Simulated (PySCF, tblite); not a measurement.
# C4H6N2: protonation, part 2 of 2

tblite 0.8.0 and PySCF 2.14.0. Atoms count from 0.

## Step 11: Geometry optimisation at PBE0-D3(BJ)/def2-SVP

This step treats C₄H₇N₂+, `Cc1[nH]cc[nH+]1`.

The job: settings as JSON, then the geometry in Å.

```
{"job": {"xc": "PBE0", "basis": "def2-SVP", "d3": "d3bj", "grid": 1, "kind": "geom"}, "charge": 1, "multiplicity": 1}
C      1.878753     0.098547     0.261327
C      0.421859     0.121027     0.014463
N     -0.332329     1.188402    -0.263627
C     -1.643941     0.820770    -0.464418
C     -1.690875    -0.529195    -0.301220
N     -0.406593    -0.928592    -0.007236
H      2.119042    -0.559064     1.121534
H      2.248102     1.117377     0.483572
H      2.417273    -0.283253    -0.633187
H     -2.426083     1.537915    -0.698848
H     -2.522038    -1.226451    -0.365552
H     -0.116554    -1.886386     0.169840
H      0.025312     2.138118    -0.316659
```

The program printed:

```text
step   0  E = -265.43895999  max force = 0.005711
step   1  E = -265.43577983  max force = 0.027052
step   2  E = -265.43837411  max force = 0.012246
step   3  E = -265.43909915  max force = 0.002145
step   4  E = -265.43911294  max force = 0.001250
step   5  E = -265.43911919  max force = 0.001068
step   6  E = -265.43912482  max force = 0.000492
step   7  E = -265.43911786  max force = 0.002061
step   8  E = -265.43913387  max force = 0.000439
optimisation converged
```

It took 41 s on 1 thread of Arm Neoverse V1, shared host; peak memory 0.55 GiB.

Relaxation path: (the energy doesn't fall at every step)

| step | energy from step 0 (eV) | largest force component (eV/Å) |
| --- | --- | --- |
| 0 | 0.0000 | 0.2937 |
| 1 | 0.0865 | 1.3911 |
| 2 | 0.0159 | 0.6297 |
| 3 | -0.0038 | 0.1103 |
| 4 | -0.0042 | 0.0643 |
| 5 | -0.0043 | 0.0549 |
| 6 | -0.0045 | 0.0253 |
| 7 | -0.0043 | 0.1060 |
| 8 | -0.0047 | 0.0226 |

Distances of close pairs at the start and the end, largest changes first:

| bond | before (Å) | after (Å) | change (Å) |
| --- | --- | --- | --- |
| C0–H8 | 1.112 | 1.102 | -0.010 |
| C0–H7 | 1.106 | 1.097 | -0.010 |
| C0–H6 | 1.109 | 1.100 | -0.009 |
| C3–C4 | 1.361 | 1.360 | -0.000 |
| C4–N5 | 1.377 | 1.377 | -0.000 |
| C1–N2 | 1.336 | 1.336 | -0.000 |
| N2–C3 | 1.377 | 1.377 | -0.000 |
| C0–C1 | 1.478 | 1.478 | -0.000 |

The final coordinates are the input of the step that follows.

| at the end point | value |
| --- | --- |
| point group (found at 0.08 Å tolerance) | C1 |
| rotational constants (GHz, main isotopes) | 8.658, 3.516, 2.541 |

## Step 12: Harmonic vibrations (C₄H₇N₂+, Cc1[nH]cc[nH+]1): PBE0-D3(BJ)/def2-SVP

The job: settings as JSON, then the geometry in Å.

```
{"job": {"xc": "PBE0", "basis": "def2-SVP", "d3": "d3bj", "grid": 2, "kind": "hessian"}, "charge": 1, "multiplicity": 1}
C      1.884181    -0.059093     0.169769
C      0.424054     0.086366    -0.004811
N     -0.247401     1.208016    -0.280667
C     -1.594355     0.952542    -0.406700
C     -1.750682    -0.382623    -0.197978
N     -0.492911    -0.885720     0.046443
H      2.113781    -0.697177     1.035493
H      2.353187     0.919073     0.329592
H      2.336012    -0.517591    -0.724163
H     -2.321508     1.729437    -0.627093
H     -2.641860    -1.004881    -0.199834
H     -0.279171    -1.860007     0.240831
H      0.188565     2.120563    -0.381003
```

The program printed:

```text
coarse grid: 10808 points
cycle   1  E = -265.3846283872  dE =  1.332e+00  |g| = 2.993e-01  |ddm| = 3.804e+00
cycle   2  E = -265.3757115279  dE =  8.917e-03  |g| = 3.690e-01  |ddm| = 7.783e-01
cycle   3  E = -265.4089529053  dE = -3.324e-02  |g| = 6.087e-02  |ddm| = 3.880e-01
cycle   4  E = -265.4097269061  dE = -7.740e-04  |g| = 2.705e-02  |ddm| = 7.740e-02
cycle   5  E = -265.4099090495  dE = -1.821e-04  |g| = 5.252e-03  |ddm| = 2.644e-02
cycle   6  E = -265.4099138886  dE = -4.839e-06  |g| = 1.926e-03  |ddm| = 4.688e-03
final grid: 104424 points
cycle   7  E = -265.4391553346  dE = -2.804e-05  |g| = 5.407e-03  |ddm| = 2.155e-02
cycle   8  E = -265.4391562933  dE = -9.587e-07  |g| = 5.228e-03  |ddm| = 9.704e-03
cycle   9  E = -265.4391631472  dE = -6.854e-06  |g| = 4.075e-04  |ddm| = 4.685e-03
cycle  10  E = -265.4391631738  dE = -2.665e-08  |g| = 2.410e-04  |ddm| = 5.241e-04
cycle  11  E = -265.4391631868  dE = -1.293e-08  |g| = 4.909e-05  |ddm| = 2.131e-04
cycle  12  E = -265.4391631872  dE = -3.905e-10  |g| = 2.738e-05  |ddm| = 5.923e-05
cycle  13  E = -265.4391631873  dE = -1.766e-10  |g| = 1.878e-06  |ddm| = 2.345e-05
cycle  14  E = -265.4391631873  dE = -2.274e-13  |g| = 9.344e-07  |ddm| = 3.304e-06
converged SCF energy = -265.4391631873

mode    cm-1
  1     -38.3
  2     259.6
  3     351.8
  4     635.9
  5     682.7
  6     693.0
  7     702.9
  8     750.5
  9     772.1
 10     903.9
 11     936.4
 12     990.7
 13    1018.8
 14    1043.8
 15    1116.7
 16    1153.9
 17    1157.7
 18    1322.8
 19    1334.7
 20    1405.1
 21    1431.8
 22    1447.0
 23    1475.5
 24    1572.7
 25    1588.4
 26    1694.5
 27    3075.0
 28    3167.9
 29    3205.6
 30    3308.8
 31    3326.8
 32    3640.5
 33    3646.3
ZPE 298.182  H(298)-E 315.140  G(298)-E 222.422 kJ/mol  S 310.98 J/(mol K)
```

It took 3.7 min on 1 thread of Arm Neoverse V1, shared host; peak memory 1.7 GiB.

Zero-point energy 298.18 kJ/mol (xTB gave 285.00). The log holds an imaginary mode, so this geometry is no minimum and the value is not that of one.

## Step 13: Single point (C4H7N2+, Cc1[nH]cc[nH+]1): wB97X-D3(BJ)/def2-TZVP

Geometry: PBE0-D3(BJ)/def2-SVP.

The job, as its differences from that of step 12:

```diff
@@ -1,2 +1,2 @@
-{"job": {"xc": "PBE0", "basis": "def2-SVP", "d3": "d3bj", "grid": 2, "kind": "hessian"}, "charge": 1, "multiplicity": 1}
+{"job": {"kind": "sp", "xc": "wB97X", "basis": "def2-TZVP", "d3": "d3bj", "grid": 2}, "charge": 1, "multiplicity": 1}
 C      1.884181    -0.059093     0.169769
```

The program printed:

```text
coarse grid: 10808 points
cycle   1  E = -266.1113997242  dE =  1.741e+00  |g| = 3.786e-01  |ddm| = 2.651e+00
cycle   2  E = -266.1400308778  dE = -2.863e-02  |g| = 2.700e-01  |ddm| = 5.088e-01
cycle   3  E = -266.1556620213  dE = -1.563e-02  |g| = 5.640e-02  |ddm| = 1.865e-01
cycle   4  E = -266.1564235343  dE = -7.615e-04  |g| = 1.560e-02  |ddm| = 7.148e-02
cycle   5  E = -266.1564803113  dE = -5.678e-05  |g| = 4.188e-03  |ddm| = 1.777e-02
cycle   6  E = -266.1564847120  dE = -4.401e-06  |g| = 1.060e-03  |ddm| = 5.822e-03
final grid: 104424 points
cycle   7  E = -266.1344282314  dE = -5.322e-05  |g| = 2.593e-03  |ddm| = 5.118e-02
cycle   8  E = -266.1344295660  dE = -1.335e-06  |g| = 1.400e-03  |ddm| = 4.322e-03
cycle   9  E = -266.1344299813  dE = -4.153e-07  |g| = 3.182e-04  |ddm| = 1.040e-03
cycle  10  E = -266.1344300160  dE = -3.476e-08  |g| = 1.804e-04  |ddm| = 3.982e-04
cycle  11  E = -266.1344300248  dE = -8.741e-09  |g| = 4.597e-05  |ddm| = 1.297e-04
converged SCF energy = -266.1344300248
```

Wall time 11 s (1 thread of Arm Neoverse V1, shared host); peak memory 0.77 GiB.

## Step 14: Optimising the geometry with GFN2-xTB

This step treats C₄H₇N₂+, `CC1=NC=C[NH2+]1`.

The job: settings as JSON, then the geometry in Å.

```
{"job": {"kind": "relax", "xc": "GFN2-xTB", "basis": "xTB"}, "charge": 1, "multiplicity": 1}
C      1.871500     0.135700     0.336800
C      0.383000     0.202800     0.051800
N     -0.319100     1.275000    -0.002300
C     -1.617500     0.880000    -0.272900
C     -1.670700    -0.508200    -0.313800
N     -0.386200    -0.919200    -0.122600
H      2.083700    -0.375500     1.274200
H      2.235100     1.180700     0.426300
H      2.415900    -0.371900    -0.467500
H     -2.446800     1.568100    -0.361800
H     -2.489300    -1.205600    -0.509800
H     -0.061000    -1.882200    -0.099800
H     -0.566100    -0.826400     0.923200
```

The program printed:

```text
step      E/eV     max force
  0    -474.69515    4.863
  1    -475.25691    2.290
  2    -475.43141    1.996
  3    -475.54953    1.417
  4    -475.68826    1.064
  5    -475.75577    0.940
  6    -475.84159    0.932
  7    -475.90457    0.872
  8    -475.95729    0.567
  9    -475.98752    0.409
 10    -476.01581    0.448
 11    -476.03989    0.408
 12    -476.05588    0.448
 13    -476.06907    0.392
 14    -476.08215    0.311
 15    -476.09461    0.262
 16    -476.10739    0.264
 17    -476.11567    0.227
 18    -476.12056    0.177
 19    -476.12374    0.253
 20    -476.12575    0.119
 21    -476.12701    0.092
 22    -476.12782    0.096
 23    -476.12884    0.093
 24    -476.12987    0.070
 25    -476.13086    0.082
 26    -476.13175    0.094
 27    -476.13274    0.098
 28    -476.13390    0.086
 29    -476.13504    0.080
 30    -476.13588    0.073
 31    -476.13644    0.055
 32    -476.13690    0.054
 33    -476.13734    0.050
 34    -476.13766    0.036
 35    -476.13784    0.032
 36    -476.13793    0.034
 37    -476.13802    0.031
 38    -476.13809    0.022
 39    -476.13814    0.016
 40    -476.13817    0.015
 41    -476.13819    0.015
 42    -476.13821    0.012
 43    -476.13822    0.007
```

Along the way: (not every step is listed)

| step | energy from step 0 (eV) | largest force (eV/Å) |
| --- | --- | --- |
| 0 | 0.0000 | 4.8628 |
| 1 | -0.5618 | 2.2901 |
| 2 | -0.7363 | 1.9961 |
| 3 | -0.8544 | 1.4172 |
| 4 | -0.9931 | 1.0638 |
| 5 | -1.0606 | 0.9402 |
| 6 | -1.1464 | 0.9318 |
| 7 | -1.2094 | 0.8724 |
| 8 | -1.2621 | 0.5673 |
| 11 | -1.3447 | 0.4079 |
| 14 | -1.3870 | 0.3115 |
| 17 | -1.4205 | 0.2265 |
| 20 | -1.4306 | 0.1194 |
| 23 | -1.4337 | 0.0934 |
| 26 | -1.4366 | 0.0944 |
| 29 | -1.4399 | 0.0799 |
| 32 | -1.4418 | 0.0538 |
| 35 | -1.4427 | 0.0324 |
| 38 | -1.4429 | 0.0222 |
| 39 | -1.4430 | 0.0158 |
| 40 | -1.4430 | 0.0153 |
| 41 | -1.4430 | 0.0153 |
| 42 | -1.4431 | 0.0120 |
| 43 | -1.4431 | 0.0071 |

Close pairs (by a distance rule), those that changed most:

| bond | before (Å) | after (Å) | change (Å) |
| --- | --- | --- | --- |
| C1–N5 | 1.371 | 1.553 | +0.181 |
| C4–N5 | 1.362 | 1.458 | +0.095 |
| C0–C1 | 1.517 | 1.458 | -0.059 |
| C3–C4 | 1.390 | 1.338 | -0.052 |
| N5–H12 | 1.065 | 1.029 | -0.036 |
| C1–N2 | 1.283 | 1.250 | -0.032 |
| C0–H7 | 1.110 | 1.088 | -0.022 |
| C4–H10 | 1.093 | 1.071 | -0.022 |

The final coordinates are the input of the step that follows.

## Step 15: Infrared spectrum with GFN2-xTB

The job: settings as JSON, then the geometry in Å.

```
{"job": {"kind": "ir", "xc": "GFN2-xTB", "basis": "xTB"}, "charge": 1, "multiplicity": 1}
C      1.860917     0.209246     0.378005
C      0.431238     0.291140     0.103290
N     -0.289928     1.267053    -0.198273
C     -1.606947     0.865718    -0.386033
C     -1.744139    -0.450644    -0.190484
N     -0.436996    -0.995244     0.155004
H      2.066599    -0.327033     1.303655
H      2.258918     1.218922     0.453167
H      2.386082    -0.302046    -0.430780
H     -2.347568     1.595664    -0.652039
H     -2.605936    -1.084500    -0.248169
H     -0.112572    -1.706530    -0.514232
H     -0.427138    -1.428435     1.088544
```

The program printed:

```text
mode    cm-1     km/mol
  1      70.8      0.35
  2     219.8      0.66
  3     320.0      3.67
  4     407.0     44.46
  5     546.2      4.81
  6     567.4     60.95
  7     678.2     13.04
  8     714.9     44.54
  9     766.8      0.57
 10     828.8     12.72
 11     871.2      6.06
 12     966.1      2.32
 13     969.8      9.41
 14    1002.2     25.17
 15    1022.4     19.60
 16    1055.8     98.72
 17    1075.6     29.30
 18    1110.3     60.32
 19    1159.5     73.42
 20    1232.2     22.81
 21    1377.1     42.15
 22    1384.2    125.60
 23    1404.9     46.24
 24    1414.1     31.95
 25    1562.3      1.54
 26    1733.4    188.00
 27    2994.8      2.25
 28    3023.4      1.20
 29    3059.5     12.73
 30    3161.8     29.00
 31    3182.2     19.03
 32    3195.7     87.34
 33    3208.2     76.94
ZPE 276.855  H(298)-E 295.027  G(298)-E 200.545 kJ/mol  S 316.89 J/(mol K)
```

Which atoms move in the most intense modes:

| cm⁻¹ | km/mol | atoms |
| --- | --- | --- |
| 567 | 61.0 | C1 39 %, N5 23 %, C0 17 % |
| 1056 | 98.7 | H9 37 %, H7 18 %, C1 14 %, C0 11 % |
| 1110 | 60.3 | N5 24 %, H12 20 %, H11 19 %, H10 16 % |
| 1160 | 73.4 | C1 24 %, N2 22 %, H9 20 %, C0 10 % |
| 1384 | 125.6 | H8 19 %, H11 16 %, H12 16 %, H6 16 % |
| 1733 | 188.0 | C1 61 %, N2 33 % |
| 3196 | 87.3 | H12 50 %, H11 42 % |
| 3208 | 76.9 | H11 52 %, H12 43 % |

## Step 16: Relaxing the molecule at PBE0-D3(BJ)/def2-SVP

This step treats C₄H₇N₂+, `CC1=NC=C[NH2+]1`.

The job, as its differences from that of step 15:

```diff
@@ -1,2 +1,2 @@
-{"job": {"kind": "ir", "xc": "GFN2-xTB", "basis": "xTB"}, "charge": 1, "multiplicity": 1}
+{"job": {"xc": "PBE0", "basis": "def2-SVP", "d3": "d3bj", "grid": 1, "kind": "geom"}, "charge": 1, "multiplicity": 1}
 C      1.860917     0.209246     0.378005
```

The program printed:

```text
step   0  E = -265.34703105  max force = 0.016051
step   1  E = -265.34904613  max force = 0.004087
step   2  E = -265.34911452  max force = 0.001042
step   3  E = -265.34913813  max force = 0.000602
step   4  E = -265.34915833  max force = 0.000366
step   5  E = -265.34916302  max force = 0.000050
optimisation converged
```

Wall time 27 s (1 thread of Arm Neoverse V1, shared host); peak memory 0.5 GiB.

The steps of the relaxation:

| step | energy from step 0 (eV) | largest force component (eV/Å) |
| --- | --- | --- |
| 0 | 0.0000 | 0.8254 |
| 1 | -0.0548 | 0.2102 |
| 2 | -0.0567 | 0.0536 |
| 3 | -0.0573 | 0.0310 |
| 4 | -0.0579 | 0.0188 |
| 5 | -0.0580 | 0.0026 |

Close pairs (by a distance rule), those that changed most:

| bond | before (Å) | after (Å) | change (Å) |
| --- | --- | --- | --- |
| C1–N5 | 1.553 | 1.524 | -0.029 |
| C4–H10 | 1.071 | 1.088 | +0.017 |
| C3–H9 | 1.073 | 1.090 | +0.017 |
| N2–C3 | 1.390 | 1.406 | +0.016 |
| C0–C1 | 1.458 | 1.473 | +0.014 |
| C1–N2 | 1.250 | 1.263 | +0.013 |
| C0–H6 | 1.089 | 1.102 | +0.013 |
| C0–H8 | 1.091 | 1.102 | +0.011 |

The next job starts from the end point, and lists it.

| at the end point | value |
| --- | --- |
| point group (found at 0.08 Å tolerance) | Cs |
| rotational constants (GHz, main isotopes) | 8.202, 3.443, 2.496 |

## Step 17: Harmonic vibrations (C₄H₇N₂+, CC1=NC=C[NH2+]1): PBE0-D3(BJ)/def2-SVP

The job: settings as JSON, then the geometry in Å.

```
{"job": {"xc": "PBE0", "basis": "def2-SVP", "d3": "d3bj", "grid": 2, "kind": "hessian"}, "charge": 1, "multiplicity": 1}
C      1.871594     0.170065     0.396625
C      0.428992     0.290981     0.126787
N     -0.294166     1.306353    -0.078133
C     -1.622488     0.898736    -0.290156
C     -1.762642    -0.431821    -0.218955
N     -0.431826    -0.964382     0.061738
H      2.064442    -0.307925     1.370590
H      2.297167     1.181077     0.409100
H      2.382163    -0.418985    -0.382371
H     -2.401806     1.635635    -0.485184
H     -2.613879    -1.101370    -0.325275
H     -0.096938    -1.608668    -0.673261
H     -0.391826    -1.490045     0.950293
```

The program printed:

```text
coarse grid: 10808 points
cycle   1  E = -265.2461556784  dE =  1.232e+00  |g| = 5.153e-01  |ddm| = 3.767e+00
cycle   2  E = -265.1047225417  dE =  1.414e-01  |g| = 9.678e-01  |ddm| = 1.587e+00
cycle   3  E = -265.3165399028  dE = -2.118e-01  |g| = 1.051e-01  |ddm| = 9.634e-01
cycle   4  E = -265.3184841960  dE = -1.944e-03  |g| = 5.546e-02  |ddm| = 1.294e-01
cycle   5  E = -265.3191826411  dE = -6.984e-04  |g| = 9.591e-03  |ddm| = 5.592e-02
cycle   6  E = -265.3192008256  dE = -1.818e-05  |g| = 3.557e-03  |ddm| = 1.106e-02
cycle   7  E = -265.3192037628  dE = -2.937e-06  |g| = 9.049e-04  |ddm| = 3.499e-03
final grid: 104424 points
cycle   8  E = -265.3491673036  dE = -2.862e-05  |g| = 5.876e-03  |ddm| = 2.053e-02
cycle   9  E = -265.3491666308  dE =  6.728e-07  |g| = 6.207e-03  |ddm| = 1.229e-02
cycle  10  E = -265.3491764246  dE = -9.794e-06  |g| = 1.251e-03  |ddm| = 6.813e-03
cycle  11  E = -265.3491768210  dE = -3.964e-07  |g| = 2.517e-04  |ddm| = 1.332e-03
cycle  12  E = -265.3491768333  dE = -1.235e-08  |g| = 1.129e-04  |ddm| = 2.913e-04
cycle  13  E = -265.3491768362  dE = -2.850e-09  |g| = 3.056e-05  |ddm| = 1.172e-04
cycle  14  E = -265.3491768364  dE = -1.787e-10  |g| = 1.157e-05  |ddm| = 3.235e-05
cycle  15  E = -265.3491768364  dE = -2.984e-11  |g| = 1.094e-06  |ddm| = 9.615e-06
converged SCF energy = -265.3491768364

mode    cm-1
  1     112.2
  2     232.6
  3     348.9
  4     415.3
  5     560.1
  6     642.5
  7     714.6
  8     736.4
  9     855.1
 10     874.6
 11     977.0
 12     979.6
 13    1017.0
 14    1040.0
 15    1108.2
 16    1138.1
 17    1164.7
 18    1200.5
 19    1264.3
 20    1335.5
 21    1396.9
 22    1425.0
 23    1438.1
 24    1543.7
 25    1662.8
 26    1793.0
 27    3062.4
 28    3150.4
 29    3208.2
 30    3280.4
 31    3308.7
 32    3398.4
 33    3455.8
ZPE 292.135  H(298)-E 309.427  G(298)-E 216.383 kJ/mol  S 312.07 J/(mol K)
```

It took 3.7 min on 1 thread of Arm Neoverse V1, shared host; peak memory 1.7 GiB.

Zero-point energy 292.13 kJ/mol (xTB gave 276.86).

## Step 18: Single point (C4H7N2+, CC1=NC=C[NH2+]1): wB97X-D3(BJ)/def2-TZVP

Geometry: PBE0-D3(BJ)/def2-SVP.

The job, as its differences from that of step 17:

```diff
@@ -1,2 +1,2 @@
-{"job": {"xc": "PBE0", "basis": "def2-SVP", "d3": "d3bj", "grid": 2, "kind": "hessian"}, "charge": 1, "multiplicity": 1}
+{"job": {"kind": "sp", "xc": "wB97X", "basis": "def2-TZVP", "d3": "d3bj", "grid": 2}, "charge": 1, "multiplicity": 1}
 C      1.871594     0.170065     0.396625
```

The program printed:

```text
coarse grid: 10808 points
cycle   1  E = -265.9688373222  dE =  1.594e+00  |g| = 6.142e-01  |ddm| = 2.650e+00
cycle   2  E = -265.9660442101  dE =  2.793e-03  |g| = 7.356e-01  |ddm| = 8.713e-01
cycle   3  E = -266.0737846169  dE = -1.077e-01  |g| = 6.975e-02  |ddm| = 4.051e-01
cycle   4  E = -266.0748657142  dE = -1.081e-03  |g| = 3.777e-02  |ddm| = 9.340e-02
cycle   5  E = -266.0751816043  dE = -3.159e-04  |g| = 8.581e-03  |ddm| = 3.769e-02
cycle   6  E = -266.0752097590  dE = -2.815e-05  |g| = 3.108e-03  |ddm| = 1.379e-02
cycle   7  E = -266.0752136965  dE = -3.938e-06  |g| = 1.146e-03  |ddm| = 5.607e-03
final grid: 104424 points
cycle   8  E = -266.0539537511  dE = -5.234e-05  |g| = 2.414e-03  |ddm| = 4.309e-02
cycle   9  E = -266.0539548578  dE = -1.107e-06  |g| = 1.237e-03  |ddm| = 3.950e-03
cycle  10  E = -266.0539551572  dE = -2.994e-07  |g| = 4.383e-04  |ddm| = 1.011e-03
cycle  11  E = -266.0539551943  dE = -3.704e-08  |g| = 2.269e-04  |ddm| = 3.850e-04
cycle  12  E = -266.0539552053  dE = -1.098e-08  |g| = 3.056e-05  |ddm| = 1.634e-04
cycle  13  E = -266.0539552057  dE = -4.255e-10  |g| = 1.378e-05  |ddm| = 5.030e-05
converged SCF energy = -266.0539552057
```

It took 12 s on 1 thread of Arm Neoverse V1, shared host; peak memory 0.78 GiB.

## Step 19: Protonation: wB97X-D3(BJ)/def2-TZVP

This step combines the energies above: geometries from PBE0-D3(BJ)/def2-SVP, zero-point and thermal terms from PBE0-D3(BJ)/def2-SVP.

The job: settings as JSON, then the geometry in Å.

```
{"job": {"kind": "pa", "geom": {"xc": "PBE0", "basis": "def2-SVP", "d3": "d3bj", "grid": 1}, "hess": 1, "level": {"xc": "wB97X", "basis": "def2-TZVP", "d3": "d3bj"}}, "charge": 0, "multiplicity": 1}
C      1.855305     0.141849     0.342083
C      0.393686     0.194105     0.074787
N     -0.336537     1.282597    -0.005529
C     -1.614964     0.865374    -0.252304
C     -1.667476    -0.504404    -0.325162
N     -0.375188    -0.917435    -0.113863
H      2.083250    -0.381364     1.285179
H      2.223694     1.171696     0.421288
H      2.406862    -0.365047    -0.466311
H     -2.437409     1.570756    -0.367054
H     -2.482409    -1.201601    -0.502955
H     -0.052563    -1.875444    -0.099686
```

Output (the driver's rows laid out field by field):

```text
protonation site by site, wB97X-D3(BJ)/def2-TZVP // PBE0-D3(BJ)/def2-SVP

row 1
  formula                 C4H7N2
  charge                  1
  multiplicity            1
  smiles                  Cc1[nH]cc[nH+]1
  kept                    yes
  pieces                  1
  point_group             C1
  atom                    2
  element                 N
  electronic              1012.39
  enthalpy                981.68
  free_energy             950.16
  share_gas               1.0

row 2
  formula                 C4H7N2
  charge                  1
  multiplicity            1
  smiles                  CC1=NC=C[NH2+]1
  kept                    yes
  pieces                  1
  point_group             Cs
  atom                    5
  element                 N
  electronic              801.11
  enthalpy                776.11
  free_energy             744.92
  share_gas               1.105e-36
```

Wall time 17 min (1 thread of Arm Neoverse V1, shared host); peak memory 0.78 GiB.

Energy given off on adding a proton (kJ/mol, gas phase, 298 K for the thermal columns):

| site | product | electronic | enthalpy | free energy |
| --- | --- | --- | --- | --- |
| N2 | Cc1[nH]cc[nH+]1 | 1012.4 | 981.7 | 950.2 |
| N5 | CC1=NC=C[NH2+]1 | 801.1 | 776.1 | 744.9 |

## Step 20: Outcome

The summary covers parts 1 to 2.

```
                                          quantity                  value
         strongest single infrared mode (GFN2-xTB)  1408 cm⁻¹, 104 km/mol
                      zero-point energy (GFN2-xTB)          60.5 kcal/mol
              rotational constants (main isotopes)   8.94, 3.62, 2.62 GHz
proton affinity (−ΔH), N2 (wB97X-D3(BJ)/def2-TZVP)           981.7 kJ/mol
proton affinity (−ΔH), N5 (wB97X-D3(BJ)/def2-TZVP)           776.1 kJ/mol
```

The lowest mode is imaginary (80i cm⁻¹), so the xTB geometry is not a minimum. The strongest single mode, at 1408 cm⁻¹, is spread over many atoms; the largest shares are those of C1, N5. GFN2-xTB is a fitted tight-binding method: band positions and strengths are rough. Its intensities can rank the bands wrongly. Relaxing lowered the energy by 0.049 eV in 9 steps; the close pair that moved most is C3–H9, from 1.071 to 1.090 Å (PBE0/def2-SVP). At wB97X-D3(BJ)/def2-TZVP the proton affinity (−ΔH) runs from 776.1 kJ/mol (N5) to 981.7 kJ/mol (N2).
